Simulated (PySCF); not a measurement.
Level of theory: PBE-D3(BJ)/def2-TZVP // B3LYP-D3(BJ)/def2-TZVP run with PySCF. All species are isolated molecules in the gas phase. 

Reference species (SMILES): `C#CCC` (neutral, multiplicity 1).

```
Item                       Value
----------------------  --------
HOMO                    -6.44 eV
S1 oscillator strength     0.000
HOMO–LUMO gap            6.49 eV
```

Changed species: `C1[C@H]2C[C@@H]12`.

Give the shifts of the HOMO, S1 oscillator strength and HOMO–LUMO gap.

the HOMO increases by 0.63 eV, to -5.81 eV; the S1 oscillator strength is nearly the same; the HOMO–LUMO gap goes up by 0.28 eV, to 6.77 eV.
